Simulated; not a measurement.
The lattice constants in a series of structures.

Cell A: Si (diamond, Fd-3m), 64 atoms in the cell, the relaxed perfect crystal repeated, atoms not moved again, k-point mesh 2×2×2 on the run's own vectors.

Cell B: Si3Ge (P1), 64 atoms in the cell; this is a cell whose start was taken from, or built on, an entry of a structure database, and that this text hasn't matched to a measured one, k-point mesh 3×3×3 on the run's own vectors.
```yaml
crystal:
  lattice:
    - [11.06669, -0.00027, -0.00006]
    - [-0.00027, 11.06718, -0.00093]
    - [-0.00006, -0.00093, 11.06762]
  atoms:
    - { symbol: Ge, position: [0.99569, 0.00220, 0.00208] }
    - { symbol: Si, position: [0.12408, 0.12571, 0.12584] }
    - { symbol: Ge, position: [0.99879, 0.25132, 0.25049] }
    - { symbol: Si, position: [0.12520, 0.37866, 0.37556] }
    - { symbol: Ge, position: [0.24859, 0.00134, 0.25332] }
    - { symbol: Si, position: [0.37845, 0.12556, 0.37583] }
    - { symbol: Ge, position: [0.24865, 0.24894, 0.99691] }
    - { symbol: Ge, position: [0.37711, 0.37654, 0.12856] }
    - { symbol: Si, position: [0.99907, 0.99996, 0.50098] }
    - { symbol: Si, position: [0.12321, 0.12415, 0.62611] }
    - { symbol: Si, position: [0.99886, 0.24977, 0.74893] }
    - { symbol: Si, position: [0.12159, 0.37648, 0.87160] }
    - { symbol: Si, position: [0.25284, 0.00265, 0.74613] }
    - { symbol: Si, position: [0.37760, 0.12365, 0.87188] }
    - { symbol: Ge, position: [0.25075, 0.25088, 0.50083] }
    - { symbol: Si, position: [0.37653, 0.37655, 0.62717] }
    - { symbol: Si, position: [0.99943, 0.49967, 0.99983] }
    - { symbol: Si, position: [0.12121, 0.62250, 0.12848] }
    - { symbol: Si, position: [0.99922, 0.74964, 0.25120] }
    - { symbol: Si, position: [0.12217, 0.87281, 0.37784] }
    - { symbol: Si, position: [0.24845, 0.50300, 0.25310] }
    - { symbol: Si, position: [0.37517, 0.62563, 0.37590] }
    - { symbol: Ge, position: [0.24841, 0.74657, 0.00285] }
    - { symbol: Ge, position: [0.38012, 0.87536, 0.12566] }
    - { symbol: Si, position: [0.00100, 0.49992, 0.49959] }
    - { symbol: Si, position: [0.12684, 0.62238, 0.62197] }
    - { symbol: Ge, position: [0.99829, 0.74747, 0.74709] }
    - { symbol: Ge, position: [0.12675, 0.87755, 0.87250] }
    - { symbol: Si, position: [0.24750, 0.49714, 0.74687] }
    - { symbol: Ge, position: [0.37534, 0.61960, 0.87375] }
    - { symbol: Si, position: [0.24961, 0.74949, 0.49964] }
    - { symbol: Si, position: [0.37281, 0.87711, 0.62089] }
    - { symbol: Si, position: [0.50408, 0.00280, 0.99768] }
    - { symbol: Si, position: [0.62684, 0.12547, 0.12503] }
    - { symbol: Si, position: [0.50341, 0.24757, 0.25248] }
    - { symbol: Si, position: [0.62429, 0.37329, 0.37722] }
    - { symbol: Si, position: [0.74877, 0.99957, 0.25036] }
    - { symbol: Si, position: [0.87309, 0.12285, 0.37630] }
    - { symbol: Si, position: [0.74915, 0.24970, 0.99942] }
    - { symbol: Si, position: [0.87409, 0.37447, 0.12036] }
    - { symbol: Si, position: [0.49867, 0.99845, 0.49746] }
    - { symbol: Ge, position: [0.62472, 0.12507, 0.62527] }
    - { symbol: Si, position: [0.49878, 0.25223, 0.75193] }
    - { symbol: Si, position: [0.62372, 0.37240, 0.87756] }
    - { symbol: Si, position: [0.75216, 0.00004, 0.75184] }
    - { symbol: Si, position: [0.87236, 0.12833, 0.87332] }
    - { symbol: Si, position: [0.75187, 0.25080, 0.49873] }
    - { symbol: Si, position: [0.87762, 0.37338, 0.62220] }
    - { symbol: Si, position: [0.50440, 0.49935, 0.00106] }
    - { symbol: Si, position: [0.62437, 0.62703, 0.12386] }
    - { symbol: Si, position: [0.50233, 0.74757, 0.25205] }
    - { symbol: Si, position: [0.62310, 0.87610, 0.37278] }
    - { symbol: Ge, position: [0.75009, 0.49984, 0.24939] }
    - { symbol: Si, position: [0.87857, 0.62459, 0.37530] }
    - { symbol: Si, position: [0.74976, 0.75064, 0.00155] }
    - { symbol: Si, position: [0.87223, 0.87281, 0.12855] }
    - { symbol: Si, position: [0.49900, 0.49921, 0.49988] }
    - { symbol: Si, position: [0.62406, 0.62329, 0.62212] }
    - { symbol: Ge, position: [0.50169, 0.75319, 0.74743] }
    - { symbol: Si, position: [0.62910, 0.87727, 0.87654] }
    - { symbol: Ge, position: [0.74989, 0.49809, 0.75027] }
    - { symbol: Si, position: [0.87407, 0.62505, 0.87891] }
    - { symbol: Ge, position: [0.75020, 0.75104, 0.49862] }
    - { symbol: Si, position: [0.87416, 0.87835, 0.62514] }
```

Computed with an electronic-structure code (plane waves, PAW), the program's default PAW set. Each column's cells are at rest at that level; cells on a host keep its relaxed lattice. Cells are local rest points, mostly with their start's symmetry. Larger cells are relaxed from a start prepared with the learned potential CHGNet, on a coarser mesh till forces fall under 0.03 eV/Å, which some starts already meet. The meshes named are those of the closing points. Distinct lengths: for A those of the eight-atom conventional cell, for B those of the whole 64-atom cell.

Values (Å):

```json
[
 {"system": "A", "PBE": "5.470"},
 {"system": "B", "PBE": "11.067, 11.068"}
]
```

B is a 2×2×2 block of the eight-atom diamond cell with Ge on a quarter of the sites, so its lengths must be halved before they are compared with A's.

The program is a first-principles code.
